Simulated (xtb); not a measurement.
**C3H6N (SMILES C=C[N]C): GFN2-xTB**

Aim: the vertical ionisation energy of C3H6N at GFN2-xTB, from 2 runs. 

Program for the calculation: xtb 6.7.1.

12 further runs of the same task are left out: 12 set aside as unsound or not needed.

## (1) Starting point

C3H6N: 10 atoms, total charge 0, spin state doublet. SMILES: `C=C[N]C`. Geometry: relaxed at PBE0-D4/def2-TZVP.

Bond lengths: C1–C2 1.387 Å, C2–N3 1.307 Å, N3–C4 1.430 Å, C1–H5 1.083 Å, C1–H6 1.082 Å, C2–H7 1.099 Å, C4–H8 1.096 Å, C4–H9 1.100 Å, C4–H10 1.096 Å. Some angles: C1–C2–N3 121.6°, C2–N3–C4 117.0°, C1–C2–H7 118.2°, N3–C2–H7 120.2°, C2–C1–H5 119.7°, C2–C1–H6 121.1°, N3–C4–H8 109.2°, N3–C4–H9 114.3°, N3–C4–H10 109.3°, H5–C1–H6 119.2°.

## (2) Energy and forces at GFN2-xTB

in.coord

```
$coord angs
    -0.9423000     1.4156000    -1.0140000  C
    -0.0665000     0.6237000    -0.2870000  C
    -0.3747000    -0.5980000     0.0594000  N
     0.6017000    -1.3277000     0.8080000  C
    -1.9072000     1.0205000    -1.3057000  H
    -0.6785000     2.4261000    -1.2969000  H
     0.9057000     1.0499000    -0.0034000  H
     0.8550000    -2.2481000     0.2705000  H
     1.5264000    -0.7683000     1.0113000  H
     0.1635000    -1.6450000     1.7608000  H
$end
```

Started as:

```sh
$ xtb in.coord --chrg 0 --uhf 1 --grad --json | tee out.txt
```

Output:

```text
* xtb version 6.7.1
[...]
          :  # basis functions                  22          :
[...]
          :  # electrons                        23          :
[...]
          :  Hamiltonian                  GFN2-xTB          :
[...]
          :  net charge                          0          :
          :  unpaired electrons                  1          :
[...]
   *** convergence criteria satisfied after 10 iterations ***
[...]
         ::                     SUMMARY                     ::
         :::::::::::::::::::::::::::::::::::::::::::::::::::::
         :: total energy             -12.309772840775 Eh    ::
         :: gradient norm              0.021572331421 Eh/a0 ::
         :: HOMO-LUMO gap              4.334329426684 eV    ::
         ::.................................................::
         :: SCC energy               -12.489089969229 Eh    ::
         :: -> isotropic ES            0.007971917045 Eh    ::
         :: -> anisotropic ES          0.003000663731 Eh    ::
         :: -> anisotropic XC          0.015909651253 Eh    ::
         :: -> dispersion             -0.004115713816 Eh    ::
         :: repulsion energy           0.179317128454 Eh    ::
         :: add. restraining           0.000000000000 Eh    ::
         :: total charge               0.000000000000 e     ::
         :::::::::::::::::::::::::::::::::::::::::::::::::::::
[...]
        12        1.0000           -0.3483448              -9.4789 (HOMO)
        13                         -0.1890611              -5.1446 (LUMO)
[...]
     #   Z          covCN         q      C6AA      α(0)
     1   6 C        2.844    -0.082    30.042     8.983
     2   6 C        2.851     0.072    26.374     8.417
     3   7 N        1.831    -0.227    26.810     7.673
     4   6 C        3.716    -0.021    21.072     6.558
     5   1 H        0.925     0.068     2.111     2.272
     6   1 H        0.925     0.052     2.299     2.371
     7   1 H        0.923     0.003     3.007     2.712
     8   1 H        0.924     0.059     2.209     2.324
     9   1 H        0.923     0.017     2.781     2.608
    10   1 H        0.924     0.059     2.208     2.324
[...]
molecular dipole:
                 x           y           z       tot (Debye)
 q only:        0.131       0.089       0.026
   full:        0.476       0.270       0.114       1.420
molecular quadrupole (traceless):
[...]
          | TOTAL ENERGY              -12.309772840775 Eh   |
          | GRADIENT NORM               0.021572331421 Eh/α |
          | HOMO-LUMO GAP               4.334329426684 eV   |
           -------------------------------------------------
[...]
```

Standard error:

```text
normal termination of xtb
```

Run time: 0.025 s. Hardware: 1 thread of Intel Xeon 6975P-C (Granite Rapids), shared host.

## (3) The singlet cation at the same level

input.inp

```
$chrg 1
$spin 0
$end
```

struc.tmol

```
$coord
     -1.780688927235      2.675096302020     -1.916182290371  c
     -0.125666787288      1.178622183929     -0.542351397768  c
     -0.708080378897     -1.130056222526      0.112249731803  n
      1.137048209187     -2.508989375666      1.526898708698  c
     -3.604085664886      1.928465510181     -2.467415400924  h
     -1.282179175559      4.584664550955     -2.450785811027  h
      1.711524951074      1.984023458245     -0.006425068824  h
      1.615715836555     -4.248293300771      0.511170916711  h
      2.884477956629     -1.451876581550      1.911080029834  h
      0.308970221376     -3.108599475009      3.327429760241  h
$end
```

Started as:

```sh
$ xtb struc.tmol --input input.inp --gfn2 --grad --json --parallel 1 | tee run.log
```

Output:

```text
* xtb version 6.7.1
[...]
          :  # basis functions                  22          :
[...]
          :  # electrons                        22          :
[...]
          :  Hamiltonian                  GFN2-xTB          :
[...]
          :  net charge                          1          :
          :  unpaired electrons                  0          :
[...]
   *** convergence criteria satisfied after 13 iterations ***
[...]
         ::                     SUMMARY                     ::
         :::::::::::::::::::::::::::::::::::::::::::::::::::::
         :: total energy             -11.829767257437 Eh    ::
         :: gradient norm              0.064893487601 Eh/a0 ::
         :: HOMO-LUMO gap              0.246830827070 eV    ::
         ::.................................................::
         :: SCC energy               -12.009084385886 Eh    ::
         :: -> isotropic ES            0.105089160667 Eh    ::
         :: -> anisotropic ES         -0.017026420428 Eh    ::
         :: -> anisotropic XC          0.025138513926 Eh    ::
         :: -> dispersion             -0.003238117744 Eh    ::
         :: repulsion energy           0.179317128449 Eh    ::
         :: add. restraining           0.000000000000 Eh    ::
         :: total charge               1.000000000000 e     ::
         :::::::::::::::::::::::::::::::::::::::::::::::::::::
[...]
        11        1.9832           -0.6172721             -16.7968 (HOMO)
        12        0.0168           -0.6082012             -16.5500 (LUMO)
[...]
     #   Z          covCN         q      C6AA      α(0)
     1   6 c        2.844     0.032    27.280     8.560
     2   6 c        2.851     0.086    26.069     8.368
     3   7 n        1.831    -0.021    22.354     7.006
     4   6 c        3.716    -0.069    21.947     6.693
     5   1 h        0.925     0.181     1.201     1.714
     6   1 h        0.925     0.175     1.233     1.737
     7   1 h        0.923     0.102     1.770     2.081
     8   1 h        0.924     0.205     1.073     1.620
     9   1 h        0.923     0.103     1.762     2.076
    10   1 h        0.924     0.206     1.070     1.618
[...]
molecular dipole:
                 x           y           z       tot (Debye)
 q only:       -0.143       0.077      -0.106
   full:        0.117       0.241      -0.051       0.692
molecular quadrupole (traceless):
[...]
          | TOTAL ENERGY              -11.829767257437 Eh   |
          | GRADIENT NORM               0.064893487601 Eh/α |
          | HOMO-LUMO GAP               0.246830827070 eV   |
           -------------------------------------------------
[...]
```

Standard error:

```text
normal termination of xtb
```

Wall time 0.03 s (1 thread of Intel Xeon 6975P-C (Granite Rapids), shared host).

## (4) Results

Level: GFN2-xTB.

| quantity | value |
| --- | --- |
| doublet C3H6N: total energy | -12.30977 Eh |
| doublet C3H6N: dipole moment | 1.42 D |
| doublet C3H6N: HOMO energy (partly filled) | -9.48 eV |
| doublet C3H6N: LUMO energy | -5.14 eV |
| doublet C3H6N: dispersion energy | -10.81 kJ/mol |
| doublet C3H6N: largest force on an atom | 0.654 eV/Å |
| doublet C3H6N: mean polarisability (D4 model) | 46.2 bohr³ |
| singlet cation: total energy | -11.82977 Eh |
| singlet cation: HOMO energy | -16.80 eV |
| singlet cation: LUMO energy | -16.55 eV |
| singlet cation: HOMO–LUMO gap | 0.25 eV |
| singlet cation: dispersion energy | -8.50 kJ/mol |
| singlet cation: largest force on an atom | 2.376 eV/Å |
| singlet cation: mean polarisability (D4 model) | 41.5 bohr³ |
| vertical ionisation energy (to the singlet cation) | 13.062 eV |

What this shows: Removing an electron at fixed nuclei costs 13.06 eV (1260 kJ/mol). The largest force (doublet C3H6N) is 0.65 eV/Å: the shape isn't a stationary point for this species at this level. Only the singlet of the ionised species was computed; a triplet could lie lower. No empirical shift is applied, and without it xTB methods put this difference several eV too high. Mulliken charges (singlet cation) run from -0.07 on C4 to +0.21 on H10.
